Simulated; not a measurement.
Born–Oppenheimer molecular dynamics of F₂H₂Si (5 atoms, charge 0, multiplicity 1). It starts from a relaxed structure.

Theory: RKS PBE0-D4/def2-SVP.

* ensemble: NVE (velocity Verlet)
* time step: 0.5 fs
* steps asked: 166
* starting velocities drawn for: 200 K
* seed: 172298

Frames 0.5 fs apart, positions in Å, forces in eV/Å.

Velocities at 50 fs (Å/ps):

```
Si 0.72 -1.19 2.01
H -6.42 -7.15 0.96
F -3.18 1.72 -1.02
F 2.11 0.28 -1.64
H 6.32 2.66 -6.92
```

```xyz
5
Properties=species:S:1:pos:R:3:forces:R:3 time_fs=50 energy_less_start_eV=0.038 T=102
Si -0.016 -0.021 0.022 0.50 0.37 -0.62
H -0.049 0.021 1.504 0.18 0.04 -0.06
F 1.535 -0.012 -0.537 -1.18 0.06 0.50
F -0.772 1.313 -0.531 0.41 -0.49 0.20
H -0.709 -1.203 -0.547 0.08 0.02 -0.01
5
Properties=species:S:1:pos:R:3:forces:R:3 time_fs=50.5 energy_less_start_eV=0.037 T=104
Si -0.016 -0.022 0.023 0.46 0.41 -0.66
H -0.052 0.018 1.504 0.18 0.04 -0.05
F 1.533 -0.011 -0.537 -1.13 0.06 0.50
F -0.771 1.313 -0.532 0.42 -0.51 0.22
H -0.706 -1.202 -0.550 0.07 0.00 -0.01
5
Properties=species:S:1:pos:R:3:forces:R:3 time_fs=51 energy_less_start_eV=0.036 T=107
Si -0.015 -0.022 0.024 0.42 0.44 -0.69
H -0.055 0.015 1.505 0.18 0.05 -0.04
F 1.531 -0.010 -0.537 -1.08 0.06 0.50
F -0.770 1.313 -0.533 0.42 -0.53 0.24
H -0.703 -1.200 -0.554 0.05 -0.02 -0.01
5
Properties=species:S:1:pos:R:3:forces:R:3 time_fs=51.5 energy_less_start_eV=0.035 T=110
Si -0.015 -0.023 0.025 0.37 0.46 -0.71
H -0.057 0.011 1.505 0.19 0.05 -0.03
F 1.529 -0.009 -0.538 -1.02 0.06 0.50
F -0.769 1.313 -0.533 0.43 -0.54 0.25
H -0.699 -1.199 -0.557 0.03 -0.04 -0.01
5
Properties=species:S:1:pos:R:3:forces:R:3 time_fs=52 energy_less_start_eV=0.034 T=113
Si -0.015 -0.023 0.025 0.32 0.48 -0.74
H -0.059 0.008 1.505 0.19 0.05 -0.02
F 1.527 -0.008 -0.538 -0.95 0.06 0.49
F -0.767 1.313 -0.534 0.43 -0.54 0.27
H -0.696 -1.198 -0.561 0.02 -0.06 -0.01
5
Properties=species:S:1:pos:R:3:forces:R:3 time_fs=52.5 energy_less_start_eV=0.032 T=117
Si -0.014 -0.024 0.026 0.27 0.50 -0.76
H -0.060 0.005 1.505 0.19 0.06 0.00
F 1.525 -0.007 -0.538 -0.88 0.06 0.48
F -0.766 1.313 -0.535 0.42 -0.55 0.29
H -0.692 -1.196 -0.564 0.00 -0.07 -0.01
5
Properties=species:S:1:pos:R:3:forces:R:3 time_fs=53 energy_less_start_eV=0.031 T=121
Si -0.013 -0.024 0.027 0.21 0.51 -0.77
H -0.060 0.002 1.505 0.19 0.06 0.01
F 1.523 -0.006 -0.539 -0.80 0.06 0.47
F -0.765 1.313 -0.535 0.42 -0.55 0.30
H -0.688 -1.196 -0.568 -0.01 -0.09 0.00
5
Properties=species:S:1:pos:R:3:forces:R:3 time_fs=53.5 energy_less_start_eV=0.029 T=125
Si -0.013 -0.025 0.027 0.15 0.51 -0.78
H -0.061 -0.001 1.505 0.18 0.06 0.02
F 1.520 -0.005 -0.539 -0.72 0.07 0.45
F -0.763 1.312 -0.536 0.41 -0.55 0.31
H -0.684 -1.195 -0.572 -0.03 -0.10 0.00
5
Properties=species:S:1:pos:R:3:forces:R:3 time_fs=54 energy_less_start_eV=0.028 T=128
Si -0.012 -0.025 0.028 0.09 0.51 -0.79
H -0.061 -0.004 1.505 0.18 0.07 0.02
F 1.518 -0.005 -0.539 -0.63 0.07 0.43
F -0.762 1.312 -0.537 0.40 -0.54 0.32
H -0.681 -1.194 -0.575 -0.04 -0.10 0.01
5
Properties=species:S:1:pos:R:3:forces:R:3 time_fs=54.5 energy_less_start_eV=0.026 T=132
Si -0.012 -0.025 0.028 0.02 0.50 -0.79
H -0.060 -0.006 1.505 0.18 0.07 0.03
F 1.515 -0.004 -0.539 -0.53 0.07 0.41
F -0.760 1.312 -0.537 0.39 -0.53 0.33
H -0.677 -1.194 -0.579 -0.05 -0.11 0.02
5
Properties=species:S:1:pos:R:3:forces:R:3 time_fs=55 energy_less_start_eV=0.025 T=136
Si -0.011 -0.025 0.029 -0.05 0.48 -0.78
H -0.059 -0.008 1.506 0.17 0.07 0.03
F 1.513 -0.003 -0.539 -0.44 0.07 0.39
F -0.759 1.311 -0.538 0.38 -0.52 0.33
H -0.674 -1.194 -0.582 -0.06 -0.10 0.03
5
Properties=species:S:1:pos:R:3:forces:R:3 time_fs=55.5 energy_less_start_eV=0.024 T=139
Si -0.011 -0.025 0.029 -0.13 0.46 -0.77
H -0.058 -0.010 1.506 0.16 0.07 0.03
F 1.510 -0.002 -0.538 -0.33 0.07 0.36
F -0.757 1.311 -0.538 0.36 -0.50 0.34
H -0.671 -1.194 -0.586 -0.06 -0.10 0.04
```

Of the whole run (83 fs, mean temperature of the second half 106 K): The conserved energy stayed within 0.018 meV per atom of its start (net change 0.013 meV per atom), so the integration is sound. Over the second half the temperature averaged 0.53 of the 200 K drawn at the start: a run that starts near a minimum puts about half its kinetic energy into the potential. A run of 0.083 ps of so small a system gives no equilibrium averages.

The run took 2.9 min on 1 thread of Arm Neoverse V1 (shared host), peak memory 0.086 GiB.
